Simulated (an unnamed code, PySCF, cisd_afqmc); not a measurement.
Species: C$_{2}$H$_{3}$S, charge 0, doublet. C2H3S (SMILES [CH]1SC1, doublet).
B3LYP-D3(BJ)/def2-TZVP minimum from the unnamed code:
```xyz
6

C      0.0474    -0.7340    -0.7608
S     -0.0518    -0.0564     0.8225
C     -0.0222     0.7126    -0.8693
H      0.7760    -1.4417    -1.1277
H      0.8631     1.2990    -1.0997
H     -0.9618     1.1741    -1.1517
```
Charge 0, spin multiplicity 2.

Atomisation energy term by term, kcal/mol (programs: unnamed code, cisd_afqmc). UHF or UKS for unpaired electrons; spin-orbit terms are left out. Correlated methods leave the cores frozen. Rows without X2C or -DK are non-relativistic. AFQMC/CISD: phaseless, guided by CISD from CCSD amplitudes; bars are statistical, one sigma. Outlying blocks are dropped, and bars are widened where a walk drifts. Over all cases where full CI ran beside it in this data, AFQMC minus full CI had a median of +0.1 mEh and passed +0.4 mEh in a tenth of the cases. CBS(X,Y): correlation extrapolated as X^-3, Hartree-Fock from the larger set (Q,5: extrapolated as (X+1)exp(-9√X)). A bracket is a step between two methods taken in the basis named. '+ core + X2C': CCSD(T) terms for core correlation (cc-pwCVTZ, 1s frozen past Ne) and scalar relativity (cc-pVTZ-DK). For partners of very few electrons the exact lower level stands in for a higher one.

| term | basis | kcal/mol |
|---|---|---|
| Hartree-Fock | CBS(cc-pV(Q+d)Z,cc-pV(5+d)Z) | 366.73 |
| CCSD correlation | CBS(cc-pV(Q+d)Z,cc-pV(5+d)Z) | 137.17 |
| (T) | CBS(cc-pV(Q+d)Z,cc-pV(5+d)Z) | 11.77 |
| CCSDT(Q) - CCSD(T) | cc-pV(D+d)Z | 0.72 |
| core correlation | cc-pwCVTZ | 2.51 |
| scalar relativity | X2C, cc-pVTZ-DK | -0.60 |
| minus zero-point energy | Hessian by PySCF at B3LYP-D3(BJ)/def2-TZVP | -25.94 |
| sum: D0 |  | 492.4 |

The step beyond CCSD(T) by other levels: AFQMC/CISD in cc-pV(D+d)Z 0.98 ± 0.28 kcal/mol.
